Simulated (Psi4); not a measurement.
**UM06-L/def2-TZVP run of BNH2Cl (SMILES N[B]Cl)**

Aim: the vertical ionisation energy of BNH2Cl at UM06-L/def2-TZVP, from 2 runs. Input form: a Python script.

Program for the calculation: Psi4 1.11.

## 1. The structure to begin with

BNH2Cl: 5 atoms, total charge 0, spin state doublet. SMILES: `N[B]Cl`. The coordinates come from a PBE0-D4/def2-TZVP relaxation. This is one conformer, not always the lowest.

Bond lengths: N1–B2 1.376 Å, B2–Cl3 1.746 Å, N1–H4 1.005 Å, N1–H5 1.010 Å. Angles: N1–B2–Cl3 124.3°, B2–N1–H4 122.3°, B2–N1–H5 123.4°, H4–N1–H5 114.3°.

## 2. Energy and gradient at UM06-L/def2-TZVP

The input, run.py:

```python
import psi4

psi4.set_memory(1600000000)
psi4.set_num_threads(1)
psi4.set_output_file('bclh2n.out', False)

mol = psi4.geometry("""
0 2
N     -0.334000     0.412100    -0.256700
B     -0.098400    -0.544600     0.704400
Cl     1.343200    -1.526200     0.784600
H     -1.176700     0.959900    -0.273100
H      0.315800     0.625100    -1.000600
units angstrom
symmetry c1
no_reorient
no_com
""")

options = {'basis': 'def2-TZVP', 'reference': 'uks', 'puream': True, 'e_convergence': 1e-09, 'd_convergence': 1e-08, 'scf_type': 'pk', 'dft_radial_points': 99, 'dft_spherical_points': 590, 'maxiter': 200}
psi4.set_options(options)

E, wfn = psi4.gradient("m06-l", molecule=mol, return_wfn=True)
psi4.oeprop(wfn, "QUADRUPOLE", "LOWDIN_CHARGES", "MULLIKEN_CHARGES", title="M06-L")
print('gradient / Eh bohr^-1')
print(E.np.round(6))
print(f'energy = {wfn.energy():.10f} Eh')
```

Command:

```sh
$ python run.py
```

bclh2n.out:

```text
[...]
  Running in c1 symmetry.
[...]
  Nuclear repulsion =   77.618076098494569
[...]
  Multiplicity = 2
[...]
  Nalpha       = 16
  Nbeta        = 15
[...]
    Number of basis functions: 111
[...]
   @UKS iter   1:  -540.68948415528143   -5.69536e-02   8.20788e-03 ADIIS/DIIS
[...]
   @UKS iter  14:  -541.04452643317620   -2.27374e-12   6.15881e-09 DIIS
[...]
   @S^2 Observed:                7.555098247E-01
[...]
    Orbital Energies [Eh]
    ---------------------
    Alpha Occupied:
       1A   -101.168052     2A    -14.189199     3A     -9.399127
       4A     -7.105312     5A     -7.099627     6A     -7.099043
       7A     -6.691134     8A     -0.862054     9A     -0.794640
      10A     -0.497945    11A     -0.493930    12A     -0.399402
      13A     -0.331893    14A     -0.309111    15A     -0.273827
      16A     -0.172858
    Alpha Virtual:
      17A     -0.022633    18A      0.038049    19A      0.067133
      20A      0.105456    21A      0.116873    22A      0.154811
      23A      0.155871    24A      0.181215    25A      0.259474
[...]
  @UKS Final Energy:  -541.04452643317620
   => Energetics <=
    Nuclear Repulsion Energy =             77.6180760984945692
    One-Electron Energy =                -898.3678713315937330
    Two-Electron Energy =                 319.7270624003729154
    DFT Exchange-Correlation Energy =     -40.0217936004499748
    Empirical Dispersion Energy =           0.0000000000000000
    VV10 Nonlocal Energy =                  0.0000000000000000
    Total Energy =                       -541.0445264331762019
[...]
  -Total Gradient:
     Atom            X                  Y                   Z
    ------   -----------------  -----------------  -----------------
       1       -0.000829368613     0.000205745914     0.000381038898
       2        0.001516615330     0.000646529217    -0.001901767385
       3       -0.000743897923    -0.000002235184     0.000555845984
       4       -0.001606940517     0.000151282530     0.001022710129
       5        0.001588753827    -0.000967278199    -0.000042130093
[...]
 Multipole Moments:
 ------------------------------------------------------------------------------------
     Multipole            Electronic (a.u.)      Nuclear  (a.u.)        Total (a.u.)
 ------------------------------------------------------------------------------------
 L = 1.  Multiply by 2.5417464519 to convert [e a0] to [Debye]
 Dipole X            :        -36.4960750           36.1759721           -0.3201030
 Dipole Y            :         46.4807151          -45.7289156            0.7517995
 Dipole Z            :        -26.7119894           26.0585674           -0.6534220
 Magnitude           :                                                    1.0462450
 L = 2.  Multiply by 1.3450342976 to convert [e a0^2] to [Debye ang]
 Quadrupole XX       :       -135.8919056          117.7909428          -18.1009629
 Quadrupole XY       :        129.9039763         -130.2635731           -0.3595968
[...]
  Mulliken Charges: (a.u.)
   Center  Symbol    Alpha    Beta     Spin     Total
       1     N     3.68566  3.75801 -0.07235 -0.44367
       2     B     2.86159  1.89289  0.96870  0.24551
       3    CL     8.64702  8.59693  0.05009 -0.24395
       4     H     0.37957  0.38300 -0.00343  0.23743
       5     H     0.42616  0.36916  0.05700  0.20467
   Total alpha = 16.00000, Total beta = 15.00000, Total charge = -0.00000
  Lowdin Charges: (a.u.)
   Center  Symbol    Alpha    Beta     Spin     Total
       1     N     3.50269  3.46881  0.03388  0.02849
[...]
```

The script printed:

```text
gradient / Eh bohr^-1
[[-8.290e-04  2.060e-04  3.810e-04]
 [ 1.517e-03  6.470e-04 -1.902e-03]
 [-7.440e-04 -2.000e-06  5.560e-04]
 [-1.607e-03  1.510e-04  1.023e-03]
 [ 1.589e-03 -9.670e-04 -4.200e-05]]
energy = -541.0445264332 Eh
```

Wall time 42 s (1 thread of Intel Xeon 6975P-C (Granite Rapids), shared host); peak memory 0.64 GiB.

## 3. The singlet cation, same level

The input, bclh2n.py:

```python
import psi4

psi4.set_memory(1600000000)
psi4.set_num_threads(1)
psi4.core.set_output_file('bclh2n.out', False)

geom = psi4.geometry("""
1 1
N     -0.334000     0.412100    -0.256700
B     -0.098400    -0.544600     0.704400
Cl     1.343200    -1.526200     0.784600
H     -1.176700     0.959900    -0.273100
H      0.315800     0.625100    -1.000600
symmetry c1
no_reorient
no_com
""")

psi4.set_options({
    'basis': 'def2-TZVP',
    'puream': True,
    'e_convergence': 1e-09,
    'd_convergence': 1e-08,
    'scf_type': 'pk',
    'dft_radial_points': 99,
    'dft_spherical_points': 590,
})

energy_value, wavefunction = psi4.gradient("M06-L", return_wfn=True)
psi4.oeprop(wavefunction, "DIPOLE", "MULLIKEN_CHARGES", "WIBERG_LOWDIN_INDICES")
print('gradient / Eh bohr^-1')
print(energy_value.np.round(6))
print(f'energy = {wavefunction.energy():.10f} Eh')
```

Command:

```sh
$ python bclh2n.py
```

bclh2n.out, cut to the lines that bear on the results:

```text
[...]
  Running in c1 symmetry.
[...]
  Nuclear repulsion =   77.618076098494569
[...]
  Multiplicity = 1
[...]
  Nalpha       = 15
  Nbeta        = 15
[...]
    Number of basis functions: 111
[...]
   @RKS iter   1:  -540.46898624874291    1.63544e-01   7.52972e-03 ADIIS/DIIS
[...]
   @RKS iter  13:  -540.74434678061561   -1.34150e-11   6.20053e-09 DIIS
[...]
  @RKS Final Energy:  -540.74434678061561
   => Energetics <=
    Nuclear Repulsion Energy =             77.6180760984945692
    One-Electron Energy =                -890.0599719655056106
    Two-Electron Energy =                 311.3831030457217253
    DFT Exchange-Correlation Energy =     -39.6855539593263344
    Empirical Dispersion Energy =           0.0000000000000000
    VV10 Nonlocal Energy =                  0.0000000000000000
    Total Energy =                       -540.7443467806156150
[...]
  -Total Gradient:
     Atom            X                  Y                   Z
    ------   -----------------  -----------------  -----------------
       1        0.034229046536     0.021418432096    -0.051326675252
       2       -0.088637980502    -0.002518186297     0.069916433143
       3        0.054516987320    -0.016142027276    -0.021945399363
       4        0.004253924445    -0.006611830178     0.004654584165
       5       -0.004459385266     0.003892186513    -0.001271650521
[...]
 Multipole Moments:
 ------------------------------------------------------------------------------------
     Multipole            Electronic (a.u.)      Nuclear  (a.u.)        Total (a.u.)
 ------------------------------------------------------------------------------------
 L = 1.  Multiply by 2.5417464519 to convert [e a0] to [Debye]
 Dipole X            :        -36.2436532           36.1759721           -0.0676812
 Dipole Y            :         45.2282665          -45.7289156           -0.5006491
 Dipole Z            :        -25.4461159           26.0585674            0.6124515
 Magnitude           :                                                    0.7939314
[...]
  Mulliken Charges: (a.u.)
   Center  Symbol    Alpha    Beta     Spin     Total
       1     N     3.65714  3.65714  0.00000 -0.31429
       2     B     2.23881  2.23881  0.00000  0.52238
       3    CL     8.42685  8.42685  0.00000  0.14631
[...]
```

On the terminal:

```text
gradient / Eh bohr^-1
[[ 0.034229  0.021418 -0.051327]
 [-0.088638 -0.002518  0.069916]
 [ 0.054517 -0.016142 -0.021945]
 [ 0.004254 -0.006612  0.004655]
 [-0.004459  0.003892 -0.001272]]
energy = -540.7443467806 Eh
```

It took 28 s on 1 thread of Intel Xeon 6975P-C (Granite Rapids), shared host; peak memory 0.64 GiB.

## 4. Outcome

Level: UM06-L/def2-TZVP.

| quantity | value |
| --- | --- |
| doublet BNH2Cl: total energy | -541.04453 Eh |
| doublet BNH2Cl: dipole moment | 2.66 D |
| doublet BNH2Cl: HOMO energy (highest over α and β) | -4.70 eV |
| doublet BNH2Cl: LUMO energy (lowest over α and β) | -1.89 eV |
| doublet BNH2Cl: ⟨S²⟩ | 0.756 |
| doublet BNH2Cl: largest force on an atom | 0.129 eV/Å |
| singlet cation: total energy | -540.74435 Eh |
| singlet cation: HOMO energy | -14.18 eV |
| singlet cation: LUMO energy | -10.98 eV |
| singlet cation: HOMO–LUMO gap | 3.20 eV |
| singlet cation: largest force on an atom | 5.807 eV/Å |
| vertical ionisation energy (to the singlet cation) | 8.168 eV |

What this shows: The vertical ionisation energy comes to 8.17 eV (188 kcal/mol). Only the singlet of the ionised species was computed; a triplet could lie lower. Mulliken charges (singlet cation) run from -0.31 on N1 to +0.52 on B2.
